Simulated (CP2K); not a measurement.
# SiNH4F (SMILES N[SiH2]F) at PBE/TZV2P-MOLOPT-PBE-GTH (core potential), part 2 of 2

CP2K 2026.2.

### 3 The distorted shape

molecule.xyz reads:

```xyz
7

N     -0.485305     0.286653    -0.735234
Si     0.807295    -0.168047     0.263366
F      0.791295    -1.706247     0.719766
H     -0.510405     0.052753    -1.713634
H     -1.682200     0.513500    -0.258400
H      0.732095     0.623853     1.510666
H      2.065595     0.015653    -0.492334
```

run.inp reads:

```
&FORCE_EVAL
    METHOD QUICKSTEP
    &DFT
        BASIS_SET_FILE_NAME BASIS_MOLOPT_UZH
        POTENTIAL_FILE_NAME POTENTIAL_UZH
        CHARGE 0
        MULTIPLICITY 1
        &QS
            METHOD GPW
            EPS_DEFAULT 1.0E-10
        &END
        ! plane-wave cutoff in Ry
        &MGRID
            CUTOFF 400
            REL_CUTOFF 50
            NGRIDS 4
        &END
        &POISSON
            PERIODIC NONE
            POISSON_SOLVER MULTIPOLE
        &END
        ! self-consistent field
        &SCF
            SCF_GUESS ATOMIC
            EPS_SCF 1.0E-06
            MAX_SCF 100
            ADDED_MOS 10
            &DIAGONALIZATION
                ALGORITHM STANDARD
            &END
            &MIXING
                METHOD BROYDEN_MIXING
                ALPHA 0.3
                NBUFFER 8
            &END
        &END
        ! functional
        &XC
            &XC_FUNCTIONAL PBE
            &END
        &END
        ! extra output
        &PRINT
            &MOMENTS
                PERIODIC F
                REFERENCE COM
                MAX_MOMENT 1
            &END
            &MO ON
                ENERGIES T
                OCCUPATION_NUMBERS T
                NDIGITS 6
                &EACH
                    QS_SCF 0
                &END
                ADD_LAST NUMERIC
            &END
            &HIRSHFELD OFF
            &END
        &END
    &END
    &SUBSYS
        &CELL
            ABC [angstrom] 10.7 9.3 10.2
            PERIODIC NONE
        &END
        &TOPOLOGY
            COORD_FILE_NAME molecule.xyz
            COORD_FILE_FORMAT XYZ
            &CENTER_COORDINATES
            &END
        &END
        &KIND N
            BASIS_SET TZV2P-MOLOPT-PBE-GTH-q5
            POTENTIAL GTH-PBE-q5
        &END
        &KIND Si
            BASIS_SET TZV2P-MOLOPT-PBE-GTH-q4
            POTENTIAL GTH-PBE-q4
        &END
        &KIND F
            BASIS_SET TZV2P-MOLOPT-PBE-GTH-q7
            POTENTIAL GTH-PBE-q7
        &END
        &KIND H
            BASIS_SET TZV2P-MOLOPT-PBE-GTH-q1
            POTENTIAL GTH-PBE-q1
        &END
    &END
&END
&GLOBAL
    PROJECT run
    RUN_TYPE ENERGY
    PRINT_LEVEL MEDIUM
&END
```

Run with:

```console
OMP_NUM_THREADS=1 cp2k.psmp run.inp > run.out
```

The log of the run:

```text
CP2K| version string:                                       CP2K version 2026.2
 CP2K| Input file name                                                   run.inp

 GLOBAL| Basis set file name                                    BASIS_MOLOPT_UZH
 GLOBAL| Potential file name                                       POTENTIAL_UZH
 GLOBAL| Coordinate file name                                       molecule.xyz
 GLOBAL| Method name                                                        CP2K
 GLOBAL| Project name                                                        run
 GLOBAL| Run type                                                         ENERGY
 GLOBAL| FFT library                                                       FFTW3
 GLOBAL| Diagonalization library                                       ScaLAPACK
 GLOBAL| Global print level                                               MEDIUM
 GLOBAL| Total number of message passing processes                             1
 GLOBAL| Number of threads for this process                                    1
 GLOBAL| CPU model name                                                  UNKNOWN

 CELL| Volume [angstrom^3]:                                          1015.002000
 CELL| Vector a [angstrom]:      10.700     0.000     0.000   |a| =    10.700000
 CELL| Vector b [angstrom]:       0.000     9.300     0.000   |b| =     9.300000
 CELL| Vector c [angstrom]:       0.000     0.000    10.200   |c| =    10.200000
 CELL| Angle (b,c), alpha [degree]:                                    90.000000
 CELL| Angle (a,c), beta  [degree]:                                    90.000000
 CELL| Angle (a,b), gamma [degree]:                                    90.000000
 CELL| Numerically orthorhombic:                                             YES
 CELL| Periodicity                                                          NONE

 GENERATE|  Preliminary Number of Bonds generated:                             0
 GENERATE|  Achieved consistency in connectivity generation.

 PW_GRID| Information for grid number                                          1
 PW_GRID| Cutoff [a.u.]                                                     27.8
 PW_GRID| spherical cutoff:                                                   NO
 PW_GRID|   Bounds   1              0      49                Points:          50
 PW_GRID|   Bounds   2              0      49                Points:          50
 PW_GRID|   Bounds   3              0      49                Points:          50
 PW_GRID| Volume element (a.u.^3)  0.5480E-01     Volume (a.u.^3)      6849.5731
 PW_GRID| Grid span                                                    HALFSPACE

 DFT| Spin restricted Kohn-Sham (RKS) calculation                            RKS
 DFT| Multiplicity                                                             1
 DFT| Number of spin states                                                    1
 DFT| Charge                                                                   0
 DFT| Self-interaction correction (SIC)                                       NO
 DFT| Cutoffs: density                                              1.000000E-10
 DFT|          gradient                                             1.000000E-10
 DFT|          tau                                                  1.000000E-10
 DFT|          cutoff_smoothing_range                               0.000000E+00
 DFT| XC density smoothing                                                  NONE
 DFT| XC derivatives                                                          PW

 FUNCTIONAL| PBE:

 QS| Method:                                                                 GPW
 QS| Density plane wave grid type                        NON-SPHERICAL FULLSPACE
 QS| Number of grid levels:                                                    4
 QS| Density cutoff [a.u.]:                                                200.0
 QS| Multi grid cutoff [a.u.]: 1) grid level                               200.0
 QS|                           2) grid level                                66.7
 QS|                           3) grid level                                22.2
 QS|                           4) grid level                                 7.4
 QS| Grid level progression factor:                                          3.0
 QS| Relative density cutoff [a.u.]:                                        25.0
 QS| Interaction thresholds: eps_pgf_orb:                                1.0E-05
 QS|                         eps_filter_matrix:                          0.0E+00
 QS|                         eps_core_charge:                            1.0E-12
 QS|                         eps_rho_gspace:                             1.0E-10
 QS|                         eps_rho_rspace:                             1.0E-10
 QS|                         eps_gvg_rspace:                             1.0E-05
 QS|                         eps_ppl:                                    1.0E-02
 QS|                         eps_ppnl:                                   1.0E-07

 ATOMIC KIND INFORMATION

  1. Atomic kind: N                                     Number of atoms:       1

     Orbital Basis Set                                   TZV2P-MOLOPT-PBE-GTH-q5

       Number of orbital shell sets:                                           1
       Number of orbital shells:                                               9
       Number of primitive Cartesian functions:                                5
[... 150 lines left out ...]
  Step     Update method      Time    Convergence         Total energy    Change
[... 1 line left out ...]
  Decoupling Energy:                                               0.0000026855
[... 1 line left out ...]
  Decoupling Energy:                                               0.0000168078
[... 1 line left out ...]
  Decoupling Energy:                                               0.0000383943
[... 1 line left out ...]
  Decoupling Energy:                                               0.0000884857
[... 1 line left out ...]
  Decoupling Energy:                                               0.0001080931
[... 1 line left out ...]
  Decoupling Energy:                                               0.0001383898
[... 1 line left out ...]
  Decoupling Energy:                                               0.0001620710
[... 1 line left out ...]
  Decoupling Energy:                                               0.0001837212
[... 1 line left out ...]
  Decoupling Energy:                                               0.0001902423
[... 1 line left out ...]
  Decoupling Energy:                                               0.0001931696
[... 1 line left out ...]
  Decoupling Energy:                                               0.0001926726
[... 1 line left out ...]
  Decoupling Energy:                                               0.0001924817
[... 1 line left out ...]
  Decoupling Energy:                                               0.0001924463
[... 1 line left out ...]
  Decoupling Energy:                                               0.0001924510
[... 1 line left out ...]
  Decoupling Energy:                                               0.0001924586
[... 1 line left out ...]
  Decoupling Energy:                                               0.0001924539
[... 1 line left out ...]
  Decoupling Energy:                                               0.0001924460
[... 1 line left out ...]
  Decoupling Energy:                                               0.0001924388
[... 1 line left out ...]
  Decoupling Energy:                                               0.0001924272
[... 1 line left out ...]
  Decoupling Energy:                                               0.0001924217
[... 1 line left out ...]
  Decoupling Energy:                                               0.0001924130
[... 1 line left out ...]
  Decoupling Energy:                                               0.0001924107
[... 2 lines left out ...]
  *** SCF run converged in    22 steps ***

  Electronic density on regular grids:        -20.0000000197       -0.0000000197
  Core density on regular grids:               19.9999999987       -0.0000000013
  Total charge density on r-space grids:       -0.0000000210
  Total charge density g-space grids:          -0.0000000210

  Overlap energy of the core charge distribution:               0.00000014997795
  Self energy of the core charge distribution:               -105.08440040407739
  Core Hamiltonian energy:                                     29.57007998163519
  Hartree energy:                                              44.79288024274587
  Exchange-correlation energy:                                 -9.81665501664645

  Total energy:                                               -40.53809504636482

 MO| EIGENVALUES AND OCCUPATION NUMBERS
 MO|
 MO|  Index      Eigenvalue [a.u.]        Eigenvalue [eV]             Occupation
 MO|      1              -1.074065             -29.226790               2.000000
 MO|      2              -0.761860             -20.731266               2.000000
 MO|      3              -0.496196             -13.502188               2.000000
[... 16 lines of this table left out ...]
 MO|     20               0.153334               4.172420               0.000000
 MO| Sum:                                                              20.000000
 MO| E(Fermi):           -0.241520 a.u.         -6.572105 eV
 MO| Band gap:            0.188574 a.u.          5.131356 eV

 !-----------------------------------------------------------------------------!
                     Mulliken Population Analysis

 #  Atom  Element  Kind  Atomic population                           Net charge
       1     N        1          5.432663                             -0.432663
       2     Si       2          3.314280                              0.685720
       3     F        3          7.368482                             -0.368482
       4     H        4          0.930208                              0.069792
       5     H        4          0.764538                              0.235462
       6     H        4          1.095377                             -0.095377
       7     H        4          1.094453                             -0.094453
 # Total charge                             20.000000                  0.000000

 !-----------------------------------------------------------------------------!

 ELECTRIC/MAGNETIC MOMENTS
  Reference Point [Bohr]             10.66239979      8.88411123     10.11409679
  Charges
    Electronic=    -20.00000000    Core=    20.00000000    Total=     0.00000000
  Dipoles are based on the traditional operator.
  Dipole moment [Debye]
    X= -0.1315316E+01 Y=  0.1087885E+01 Z= -0.1054896E+01  Total=      2.0065778

 ENERGY| Total FORCE_EVAL ( QS ) energy [hartree]            -40.538095046364816

 MEMORY| Estimated peak process memory [MiB]                                1495

 -------------------------------------------------------------------------------
 ----                             MULTIGRID INFO                            ----
 -------------------------------------------------------------------------------
 count for grid        1:          49557          cutoff [a.u.]          200.00
 count for grid        2:          25308          cutoff [a.u.]           66.67
 count for grid        3:          18540          cutoff [a.u.]           22.22
 count for grid        4:           5150          cutoff [a.u.]            7.41
 total gridlevel count  :          98555

 -------------------------------------------------------------------------------
 -                                                                             -
 -                                T I M I N G                                  -
 -                                                                             -
 -------------------------------------------------------------------------------
 SUBROUTINE                       CALLS  ASD         SELF TIME        TOTAL TIME
                                MAXIMUM       AVERAGE  MAXIMUM  AVERAGE  MAXIMUM
 CP2K                                 1  1.0    0.113    0.113   35.032   35.032
 qs_energies                          1  2.0    0.000    0.000   34.339   34.339
 scf_env_do_scf                       1  3.0    0.000    0.000   33.662   33.662
 scf_env_do_scf_inner_loop           22  4.0    0.002    0.002   33.662   33.662
 qs_ks_update_qs_env                 22  5.0    0.000    0.000   25.286   25.286
 rebuild_ks_matrix                   22  6.0    0.000    0.000   25.284   25.284
 qs_ks_build_kohn_sham_matrix        22  7.0    0.003    0.003   25.284   25.284
 qs_vxc_create                       22  8.0    0.000    0.000   19.950   19.950
 xc_vxc_pw_create                    22  9.0    0.214    0.214   19.950   19.950
 fft_wrap_pw1pw2                    401 10.1    0.007    0.007   16.512   16.512
 fft_wrap_pw1pw2_200                266 11.4    0.100    0.100   15.964   15.964
 xc_rho_set_and_dset_create          22 10.0    0.144    0.144   13.138   13.138
 fft3d_s                            402 12.1   10.465   10.465   10.475   10.475
 xc_functional_eval                  22 11.0    0.000    0.000    9.324    9.324
 pbe_lda_eval                        22 12.0    9.324    9.324    9.324    9.324
 -------------------------------------------------------------------------------

 -------------------------------------------------------------------------------
```

Run time: 35 s. Hardware: 1 thread of Arm Neoverse V1, shared host; peak memory 1.5 GiB.

### 4 Results

The summary covers parts 1 to 2.

At PBE/TZV2P-MOLOPT-PBE-GTH (core potential):

| quantity | value |
| --- | --- |
| first shape: total energy | -40.57735 Eh |
| first shape: dipole moment | 1.94 D |
| first shape: HOMO energy | -6.70 eV |
| first shape: LUMO energy | -0.33 eV |
| first shape: HOMO–LUMO gap | 6.37 eV |
| distorted shape: total energy | -40.53810 Eh |
| distorted shape: dipole moment | 2.01 D |
| distorted shape: HOMO energy | -6.57 eV |
| distorted shape: LUMO energy | -1.44 eV |
| distorted shape: HOMO–LUMO gap | 5.13 eV |
| energy change with the N1–H5 bond stretched from 1.006 to 1.308 Å | 1.068 eV |

In words: With the N1–H5 bond stretched from 1.006 to 1.308 Å the energy rises by 1.07 eV (103 kJ/mol). The first shape isn't relaxed at this level, so the change isn't measured from a minimum.
